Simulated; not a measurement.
**Molecular dynamics of C5H9N**

The input (input.yaml):

```yaml
crystal:
  periodic: [false, false, false]
  atoms:
    - { symbol: H, position_ang: [0.9128, 0.9818, -0.2482] }
    - { symbol: C, position_ang: [0.3375, 0.8272, 1.0168] }
    - { symbol: C, position_ang: [-0.3462, -0.399, 0.8031] }
    - { symbol: "N", position_ang: [-0.4128, -1.3271, 1.8274] }
    - { symbol: C, position_ang: [-0.7408, -0.7901, -0.4778] }
    - { symbol: C, position_ang: [-0.2324, -0.175, -1.6037] }
    - { symbol: C, position_ang: [0.4337, 1.0684, -1.5598] }
    - { symbol: H, position_ang: [-0.2378, 1.7383, 0.9254] }
    - { symbol: H, position_ang: [0.9651, 0.8496, 1.9055] }
    - { symbol: H, position_ang: [0.179, -1.1426, 2.6224] }
    - { symbol: H, position_ang: [-0.4583, -2.2993, 1.5609] }
    - { symbol: H, position_ang: [-1.2172, -1.7562, -0.581] }
    - { symbol: H, position_ang: [-0.1489, -0.7857, -2.4951] }
    - { symbol: H, position_ang: [-0.1486, 1.9464, -1.3138] }
    - { symbol: H, position_ang: [1.115, 1.2634, -2.382] }
magnetization:
  spin_polarized: true
basis:
  gaussian: { orbitals: STO-3G }
hamiltonian:
  xc: b3lyp
  dispersion: d4
md:
  timestep: 0.5
  n_steps: 150
  ensemble: nve
  temperature: 100.0
  initial_velocities: maxwell_boltzmann
  seed: 671266
```

Run as:

```bash
$ dft run input.yaml --threads 1 --pin off --max-ram 2048MiB --backend cpu --events-out ev --progress --plain --runs-dir out
```

It starts from a rough guess of a transition structure, not a stationary point.

Output, in part (step lines, the closing report, with atoms numbered from 0):

```
md step     0: t =     0.00 fs  T =   100.0 K  F+E_penalty+E_count = -6734.88628335 eV  E_kin = 0.168038 eV  conserved = -6734.71824535 eV  (27 SCF iters)
md step     1: t =     0.50 fs  T =   108.9 K  F+E_penalty+E_count = -6734.90175268 eV  E_kin = 0.183077 eV  conserved = -6734.71867563 eV  (26 SCF iters)
md step     2: t =     1.00 fs  T =   123.3 K  F+E_penalty+E_count = -6734.92660356 eV  E_kin = 0.207205 eV  conserved = -6734.71939837 eV  (26 SCF iters)
md step     3: t =     1.50 fs  T =   136.7 K  F+E_penalty+E_count = -6734.94965463 eV  E_kin = 0.229639 eV  conserved = -6734.72001531 eV  (32 SCF iters)
md step     4: t =     2.00 fs  T =   143.4 K  F+E_penalty+E_count = -6734.96116271 eV  E_kin = 0.240918 eV  conserved = -6734.72024433 eV  (31 SCF iters)
md step     5: t =     2.50 fs  T =   141.2 K  F+E_penalty+E_count = -6734.95724116 eV  E_kin = 0.237205 eV  conserved = -6734.72003573 eV  (31 SCF iters)
md step     6: t =     3.00 fs  T =   131.7 K  F+E_penalty+E_count = -6734.94080952 eV  E_kin = 0.221283 eV  conserved = -6734.71952632 eV  (26 SCF iters)
md step     7: t =     3.50 fs  T =   119.4 K  F+E_penalty+E_count = -6734.91960272 eV  E_kin = 0.200670 eV  conserved = -6734.71893279 eV  (27 SCF iters)
[... lines left out ...]
Total energy: -6735.55649913 eV, -247.5271358187 hartree
Atom 0 at     1.650356     0.565614     1.853074 Å, force    -1.374308    -0.133134     0.137794 eV/Å
Atom 1 at     0.539862     0.756357     1.663894 Å, force     1.838529     0.917987    -0.747328 eV/Å
Atom 2 at    -0.108494    -0.417142     0.966732 Å, force    -0.436962    -0.192267    -2.403275 eV/Å
Atom 3 at    -0.842014    -1.346103     1.842655 Å, force     0.634133     1.396392    -0.890042 eV/Å
Atom 4 at    -0.160279    -0.723634    -0.411292 Å, force    -0.927718    -0.279945     0.786841 eV/Å
Atom 5 at    -0.249920    -0.110066    -1.802508 Å, force     0.183782     0.561340     0.365749 eV/Å
Atom 6 at    -0.006672     1.118243    -2.346277 Å, force     0.264221    -1.422435     0.817196 eV/Å
Atom 7 at     0.564150     1.636390     0.991965 Å, force    -0.359402    -0.063796     0.175450 eV/Å
Atom 8 at     0.035658     1.017517     2.595681 Å, force    -0.094896     0.055191     0.358698 eV/Å
Atom 9 at    -0.212504    -1.621989     2.615127 Å, force     0.608987    -0.402928     1.107520 eV/Å
Atom 10 at    -0.930908    -2.168924     1.227593 Å, force    -0.572979    -1.405684    -0.176815 eV/Å
Atom 11 at    -0.488278    -1.780426    -0.501673 Å, force    -0.191939     0.293900    -0.206962 eV/Å
Atom 12 at    -0.692543    -0.815552    -2.537331 Å, force     0.468917    -0.222081     0.448827 eV/Å
Atom 13 at     0.372186     1.935464    -1.726523 Å, force     0.146053     0.317393    -0.338873 eV/Å
Atom 14 at    -0.077631     1.192346    -3.448296 Å, force    -0.186419     0.580067     0.565220 eV/Å
Dipole moment:     0.230593    -0.214292     0.219155 e Å
```

The steps, from the saved trajectory:

| time (fs) | T (K) | potential energy less start (eV) | conserved less start (meV/atom) |
| --- | --- | --- | --- |
| 0.0 | 100 | 0.000 | 0.00 |
| 2.5 | 141 | -0.071 | -0.12 |
| 5.0 | 113 | -0.021 | -0.01 |
| 7.5 | 166 | -0.112 | -0.12 |
| 10.0 | 154 | -0.091 | -0.05 |
| 12.5 | 151 | -0.087 | -0.08 |
| 15.0 | 131 | -0.053 | -0.02 |
| 17.5 | 205 | -0.177 | -0.06 |
| 20.0 | 309 | -0.354 | -0.12 |
| 22.5 | 392 | -0.492 | -0.07 |
| 25.0 | 490 | -0.658 | -0.13 |
| 27.5 | 525 | -0.715 | -0.03 |
| 30.0 | 646 | -0.921 | -0.18 |
| 32.5 | 662 | -0.946 | -0.04 |
| 35.0 | 736 | -1.070 | -0.15 |
| 37.5 | 725 | -1.050 | -0.02 |
| 40.0 | 797 | -1.174 | -0.16 |
| 42.5 | 768 | -1.123 | -0.07 |
| 45.0 | 754 | -1.101 | -0.12 |
| 47.5 | 703 | -1.014 | -0.07 |
| 50.0 | 720 | -1.043 | -0.09 |
| 52.5 | 761 | -1.112 | -0.11 |
| 55.0 | 776 | -1.137 | -0.07 |
| 57.5 | 772 | -1.131 | -0.12 |
| 60.0 | 724 | -1.050 | -0.08 |
| 62.5 | 696 | -1.003 | -0.12 |
| 65.0 | 652 | -0.928 | -0.06 |
| 67.5 | 623 | -0.880 | -0.09 |
| 70.0 | 576 | -0.801 | -0.10 |
| 72.5 | 525 | -0.715 | -0.10 |
| 75.0 | 498 | -0.670 | -0.09 |

All steps were run. The conserved energy stayed within 0.19 meV per atom of its start (net change -0.085 meV per atom), so the integration is sound. The system heated up, since it started high on the potential surface and ran downhill. A run of 0.075 ps of so small a system gives no equilibrium averages. The orbitals stay closed-shell, which can raise the energy where a bond breaks towards radicals; this wasn't checked here. Limits of this set-up: minimal basis.

The step under study would form H1–C7 and break H1–C2. These pairs go: H1–C7 1.40 → 4.55 Å, H1–C2 1.40 → 1.14 Å. In the last frame they stand as before the step (other bonds may differ from the relaxed reactants and products). It ends as one piece, C5H9N. Pairs count as bonded within 1.25 times the sum of covalent radii (0.12 Å more for H–H).

Last frame:

```xyz
15
Properties=species:S:1:pos:R:3
H 1.650 0.566 1.853
C 0.540 0.756 1.664
C -0.108 -0.417 0.967
N -0.842 -1.346 1.843
C -0.160 -0.724 -0.411
C -0.250 -0.110 -1.802
C -0.007 1.118 -2.346
H 0.564 1.636 0.992
H 0.036 1.018 2.596
H -0.212 -1.622 2.615
H -0.931 -2.169 1.228
H -0.488 -1.780 -0.502
H -0.693 -0.816 -2.537
H 0.372 1.935 -1.726
H -0.078 1.192 -3.448
```

The run took 6.8 min on 1 thread of Intel(R) Xeon(R) 6975P-C (Granite Rapids), on a shared host, peak memory 0.16 GiB.
